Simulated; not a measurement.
Input file for the program: R-wB97X-V/def2-TZVPPD on H2O (SMILES O) with ghost functions, monomers drawn apart or pushed together. Files ending in .json are basis or fitting sets from the Basis Set Exchange.

Input:
```yaml
crystal:
  periodic: [false, false, false]
  atoms:
    - {symbol: O, position_ang: [0.13675347, 0.07344211, -0.50661807]}
    - {symbol: H, position_ang: [-0.67679926, 0.52212721, -0.75763626]}
    - {symbol: H, position_ang: [0.11647602, 0.04017528, 0.45891257]}
basis:
  gaussian:
    orbitals: def2-TZVPPD.json
    ghost_atoms:
      - {symbol: C, position_ang: [-0.36929775, -0.64271617, 4.79230936]}
      - {symbol: C, position_ang: [0.25902865, 0.52467312, 4.84251304]}
      - {symbol: H, position_ang: [-1.44878787, -0.71155762, 4.85412457]}
      - {symbol: H, position_ang: [0.17048583, -1.57652455, 4.69125493]}
      - {symbol: H, position_ang: [1.33864651, 0.59388137, 4.78469255]}
      - {symbol: H, position_ang: [-0.28109309, 1.45798635, 4.94729784]}
hamiltonian:
  xc: {name: wB97X-V}
scf: {lower_state_search: off}
```

It printed:

```
WARN dft: RAYON_NUM_THREADS=1 ignored (pool sized by the plan → 1); use --threads N
Functional definition: wB97X-V
these checks for a lower state are left out or cut short: stability, starts, cluster_reference, orbital_swaps, neighbouring_geometries, increment
integrals: 0.10 GiB planned
822 factors; their error is unknown
integrals: 0.13 GiB planned
300 factors; integrals over basis functions are off by at most 3.6e-5 eV
mean field: 0.95 GiB planned
mean field evaluation 1: about -2076.8928 eV, gradient 4.4e1 eV
mean field evaluation 2: about -2076.3762 eV, gradient 4.9e1 eV
mean field evaluation 4: about -2079.9557 eV, gradient 2.8e-1 eV
mean field evaluation 8: about -2079.9588 eV, gradient 2.2e-2 eV
mean field -2079.95879974 eV, -76.4370760438 hartree, gradient 8.0e-6 eV, S^2 0.000000; 0 other end points of the search recorded, 0 dependent functions left out
reference -2079.95879786 eV, -76.4370759746 hartree; 5, 5 occupied and 211, 211 virtual orbitals, 822 factors
Total energy: -2079.95879786 eV, -76.4370759746 hartree
Checks for a lower state left out: stability, starts, cluster_reference, orbital_swaps, neighbouring_geometries, increment
```

The calculation finished and met its thresholds.

Cost: around 4 core-seconds (rough).
